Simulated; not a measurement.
The input, for the program:

```yaml
crystal:
  periodic: [false, false, false]
  atoms:
    - {symbol: Al, position_ang: [0.081150, -0.155679, 1.302350]}
    - {symbol: Al, position_ang: [-0.083724, 0.159703, -1.302834]}
    - {symbol: H, position_ang: [-0.007104, 1.117673, 2.279891]}
    - {symbol: H, position_ang: [0.076005, -1.225392, -2.266927]}
basis:
  gaussian: {orbitals: "6-31G*"}
correlation: {method: fic_mrcisd_q, electrons: outside_noble_gas, active_space: {window: {electrons: 6, orbitals: 2}}}
```

```sh
$ dft run in.yaml --threads 1 --pin off --events-out ev --progress --plain --max-ram 2393MiB
```

**Question.** One thing in this input was set wrong on purpose, beside settings that are merely unusual. What is the gravest fault, and what does the program do?

**Answer.** Impossible active window. How the run ends: stopped by an error.
```
394 factors; integrals over basis functions are off by at most 1.1e-3 eV
mean field evaluation 1: about -13193.7927 eV, gradient 8.4e0 eV
mean field evaluation 2: about -13193.7967 eV, gradient 8.4e0 eV
mean field evaluation 4: about -13194.3564 eV, gradient 6.4e-1 eV
mean field evaluation 8: about -13194.3621 eV, gradient 6.8e-5 eV
mean field -13194.36207340 eV, -484.8838627374 hartree, gradient 1.0e-6 eV, S^2 0.000000; 0 other end points of the search recorded, 0 dependent functions left out; unrestricted orbitals would lower it
reference -13194.36207340 eV, -484.8838627374 hartree; 14, 14 occupied and 28, 28 virtual orbitals, 394 factors
Error: 6 electrons in 2 orbitals form no window around the highest filled level of the reference
```

The run behind this (4 atoms in its input) lasted 0.55 s of wall time on one thread of Intel Xeon at 2.5 GHz. The host was shared with other jobs. The program was a development build.
